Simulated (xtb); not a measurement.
# GFN1-xTB run of C4H8O (isobutyraldehyde), part 2 of 2

xtb 6.7.1 later snapshot. The steps go on from the part before.

## 3. The triplet at the same level

mol.coord reads:

```
$coord
     -2.618328929236     -0.127008492836      0.340396366829  c
      0.237330703992     -0.579956947648      0.437962926643  c
      1.415215894732     -0.613934223368     -2.190948468891  c
      1.458679595599      1.382637016344      2.099693594333  c
      3.266467195461      2.637925389149      1.572233238427  o
     -3.526663585560     -1.604245198979     -0.759953361018  h
     -3.425941183118     -0.128217917556      2.230500436680  h
     -3.021501997925      1.683972744177     -0.544883630775  h
      0.573588570608     -2.402616692110      1.372621467883  h
      1.093471124753      1.185066150014     -3.130841551496  h
      3.443496738816     -0.909374005692     -2.055398413972  h
      0.596435359454     -2.114017718358     -3.330283246689  h
      0.507750512426      1.589788794125      3.958919539307  h
$end
```

Started as:

```bash
$ xtb mol.coord --gfn 1 --chrg 0 -u 2 --grad -P 1 | tee mol.out
```

Output:

```text
* xtb version 6.7.1
   ID    Z sym.   atoms
    1    6 c      1-4
    2    8 o      5
    3    1 h      6-13

           -------------------------------------------------
          |                Calculation Setup                |
           -------------------------------------------------

          program call               : xtb mol.coord --gfn 1 --chrg 0 -u 2 --grad -P 1
          coordinate file            : mol.coord
          omp threads                :                     1

           -------------------------------------------------
          |                 G F N 1 - x T B                 |
           -------------------------------------------------

      * Hamiltonian:
        H0-scaling (s, p, d)           1.850000    2.250000    2.000000
        zeta-weighting                 0.000000
      * Dispersion:
        s8                             2.400000
        a1                             0.630000
        a2                             5.000000
        s9                             0.000000
      * Repulsion:
        kExp                           1.500000
        rExp                           1.000000
      * Coulomb:
        alpha                          2.000000
        third order                    atomic
        anisotropic                    false
      * Halogen bond correction:
        rad-scale                      1.300000
        damping                        0.440000

          ...................................................
          :                      SETUP                      :
          :.................................................:
          :  # basis functions                  36          :
          :  # atomic orbitals                  36          :
          :  # shells                           26          :
          :  # electrons                        30          :
          :  # halogen bonds                     0          :
          :  max. iterations                   250          :
          :  Hamiltonian                  GFN1-xTB          :
          :  restarted?                      false          :
          :  GBSA solvation                  false          :
          :  PC potential                    false          :
          :  electronic temp.          300.0000000     K    :
          :  accuracy                    1.0000000          :
          :  -> integral cutoff          0.2500000E+02      :
          :  -> integral neglect         0.1000000E-07      :
          :  -> SCF convergence          0.1000000E-05 Eh   :
          :  -> wf. convergence          0.2000000E-04 e    :
          :  Broyden damping             0.4000000          :
          :  net charge                          0          :
          :  unpaired electrons                  2          :
          ...................................................

 iter      E             dE          RMSdq      gap      omega  full diag
   1    -17.4642721 -0.174643E+02  0.778E+00    2.23       0.0  T
   2    -17.4968051 -0.325329E-01  0.484E+00    2.86       1.0  T
   3    -17.4850898  0.117153E-01  0.119E+00    3.49       1.0  T
   4    -17.5014225 -0.163327E-01  0.196E-01    3.24       1.0  T
   5    -17.5016277 -0.205209E-03  0.279E-02    3.19       1.0  T
   6    -17.5016316 -0.385143E-05  0.383E-03    3.19       7.2  T
   7    -17.5016317 -0.620556E-07  0.585E-04    3.18      47.4  T
   8    -17.5016317 -0.223868E-08  0.163E-04    3.18     169.8  T
   9    -17.5016317 -0.240803E-09  0.707E-05    3.18     392.4  T

   *** convergence criteria satisfied after 9 iterations ***

         #    Occupation            Energy/Eh            Energy/eV
      -------------------------------------------------------------
         1        2.0000           -0.7786166             -21.1872
       ...           ...                  ...                  ...
        10        2.0000           -0.5333872             -14.5142
        11        2.0000           -0.5257930             -14.3076
        12        2.0000           -0.5164410             -14.0531
        13        2.0000           -0.4992266             -13.5846
        14        2.0000           -0.4958368             -13.4924
        15        1.0000           -0.4361570             -11.8684
        16        1.0000           -0.2583579              -7.0303 (HOMO)
        17                         -0.1413385              -3.8460 (LUMO)
        18                         -0.1366544              -3.7186
        19                         -0.1168431              -3.1795
        20                         -0.1089813              -2.9655
        21                         -0.0803269              -2.1858
       ...                                ...                  ...
        36                          0.7303427              19.8736
      -------------------------------------------------------------
                  HL-Gap            0.1170193 Eh            3.1843 eV
             Fermi-level           -0.3329225 Eh           -9.0593 eV

 transition dipole moment (au) for excitation:          15          16
     X       Y       Z
  -0.0336   0.0208  -0.0185  total (au/Debye):    0.044   0.111
 dE (eV)             :    4.838
 oscillator strength :  0.31908E-03

 SCC (total)                   0 d,  0 h,  0 min,  0.008 sec
 SCC setup                      ...        0 min,  0.000 sec (  0.758%)
 Dispersion                     ...        0 min,  0.000 sec (  0.354%)
 classical contributions        ...        0 min,  0.000 sec (  0.092%)
 integral evaluation            ...        0 min,  0.001 sec ( 17.965%)
 iterations                     ...        0 min,  0.002 sec ( 24.803%)
 molecular gradient             ...        0 min,  0.003 sec ( 35.760%)
 printout                       ...        0 min,  0.002 sec ( 20.145%)

         :::::::::::::::::::::::::::::::::::::::::::::::::::::
         ::                     SUMMARY                     ::
         :::::::::::::::::::::::::::::::::::::::::::::::::::::
         :: total energy             -17.291508301829 Eh    ::
         :: gradient norm              0.174780048870 Eh/a0 ::
         :: HOMO-LUMO gap              3.184258044134 eV    ::
         ::.................................................::
         :: SCC energy               -17.501631655805 Eh    ::
         :: -> electrostatic           0.037567267356 Eh    ::
         :: repulsion energy           0.214214861651 Eh    ::
         :: dispersion energy         -0.004091507675 Eh    ::
         :: halogen bond corr.         0.000000000000 Eh    ::
         :: add. restraining           0.000000000000 Eh    ::
         :: total charge              -0.000000000000 e     ::
         :::::::::::::::::::::::::::::::::::::::::::::::::::::

           -------------------------------------------------
          |                Property Printout                |
           -------------------------------------------------

    * Orbital Energies and Occupations

         #    Occupation            Energy/Eh            Energy/eV
      -------------------------------------------------------------
         1        2.0000           -0.7786166             -21.1872
       ...           ...                  ...                  ...
         4        2.0000           -0.6423905             -17.4803
         5        2.0000           -0.6138694             -16.7042
         6        2.0000           -0.5972288             -16.2514
         7        2.0000           -0.5759422             -15.6722
         8        2.0000           -0.5648267             -15.3697
         9        2.0000           -0.5533266             -15.0568
        10        2.0000           -0.5333872             -14.5142
        11        2.0000           -0.5257930             -14.3076
        12        2.0000           -0.5164410             -14.0531
        13        2.0000           -0.4992266             -13.5846
        14        2.0000           -0.4958368             -13.4924
        15        1.0000           -0.4361570             -11.8684
        16        1.0000           -0.2583579              -7.0303 (HOMO)
        17                         -0.1413385              -3.8460 (LUMO)
        18                         -0.1366544              -3.7186
        19                         -0.1168431              -3.1795
        20                         -0.1089813              -2.9655
        21                         -0.0803269              -2.1858
        22                         -0.0739364              -2.0119
        23                         -0.0588928              -1.6026
        24                         -0.0559146              -1.5215
        25                          0.0767475               2.0884
        26                          0.0821838               2.2363
        27                          0.1112797               3.0281
       ...                                ...                  ...
        36                          0.7303427              19.8736
      -------------------------------------------------------------
                  HL-Gap            0.1170193 Eh            3.1843 eV
             Fermi-level           -0.3329225 Eh           -9.0593 eV

  Mulliken/CM5 charges         n(s)   n(p)   n(d)
     1     -0.09936 -0.24948   1.020  3.080  0.000
     2      0.04390 -0.02441   1.076  2.881  0.000
     3     -0.07751 -0.22629   1.010  3.067  0.000
     4      0.17490  0.15963   0.957  2.868  0.000
     5     -0.42245 -0.48075   1.746  4.677  0.000
     6      0.04459  0.09706   0.955  0.000  0.000
     7      0.03145  0.08393   0.969  0.000  0.000
     8      0.03773  0.09089   0.962  0.000  0.000
     9      0.03169  0.09041   0.968  0.000  0.000
    10      0.04777  0.10231   0.952  0.000  0.000
    11      0.05368  0.10853   0.946  0.000  0.000
    12      0.03968  0.09218   0.960  0.000  0.000
    13      0.09394  0.15600   0.906  0.000  0.000

Wiberg/Mayer (AO) data.
largest (>0.10) Wiberg bond orders for each atom

 ---------------------------------------------------------------------------
     #   Z sym  total        # sym  WBO       # sym  WBO       # sym  WBO
 ---------------------------------------------------------------------------
     1   6      3.995 --     2      0.997     7      0.985     8      0.983
                             6      0.968
     2   6      3.935 --     3      1.006     1      0.997     9      0.953
                             4      0.810     5      0.116
     3   6      3.993 --     2      1.006    10      0.985    11      0.983
                            12      0.970
     4   6      3.371 --     5      1.654    13      0.811     2      0.810
     5   8      1.948 --     4      1.654     2      0.116
     6   1      1.005 --     1      0.968
     7   1      1.014 --     1      0.985
     8   1      1.018 --     1      0.983
     9   1      1.019 --     2      0.953
    10   1      1.003 --     3      0.985
    11   1      1.004 --     3      0.983
    12   1      1.004 --     3      0.970
    13   1      0.970 --     4      0.811
 ---------------------------------------------------------------------------

Topologies differ in total number of bonds
Writing topology from bond orders to xtbtopo.mol

 dipole moment from electron density (au)
     X       Y       Z
  -1.2337  -1.0133   0.0143  total (Debye):    4.058

           -------------------------------------------------
          | TOTAL ENERGY              -17.291508301829 Eh   |
          | GRADIENT NORM               0.174780048870 Eh/α |
          | HOMO-LUMO GAP               3.184258044134 eV   |
           -------------------------------------------------

------------------------------------------------------------------------
------------------------------------------------------------------------
 total:
 * wall-time:     0 d,  0 h,  0 min,  0.012 sec
 *  cpu-time:     0 d,  0 h,  0 min,  0.012 sec
 * ratio c/w:     1.000 speedup
 SCF:
 * wall-time:     0 d,  0 h,  0 min,  0.008 sec
 *  cpu-time:     0 d,  0 h,  0 min,  0.008 sec
 * ratio c/w:     1.000 speedup
```

Standard error:

```text
normal termination of xtb
```

It took 0.022 s on 1 thread of Arm Neoverse V2, shared host.

## 4. Results

This closing draws on all 2 parts.

At GFN1-xTB:

| quantity | value |
| --- | --- |
| singlet: total energy | -17.45748 Eh |
| singlet: dipole moment | 3.82 D |
| singlet: HOMO energy | -12.09 eV |
| singlet: LUMO energy | -7.88 eV |
| singlet: HOMO–LUMO gap | 4.21 eV |
| singlet: dispersion energy | -10.74 kJ/mol |
| singlet: largest force on an atom | 0.321 eV/Å |
| triplet: total energy | -17.29151 Eh |
| triplet: dipole moment | 4.06 D |
| triplet: HOMO energy (partly filled) | -7.03 eV |
| triplet: LUMO energy | -3.85 eV |
| triplet: dispersion energy | -10.74 kJ/mol |
| triplet: largest force on an atom | 6.783 eV/Å |
| vertical energy of the triplet above the singlet | 4.516 eV |

**Reading.** The method runs without spin polarisation, so open shells lack the exchange term that lowers high spin: such gaps come out too high and can have the wrong sign. The largest force (singlet) is 0.32 eV/Å: the shape isn't a stationary point for this species at this level. At this shape the triplet lies 4.52 eV (104 kcal/mol) above the singlet.
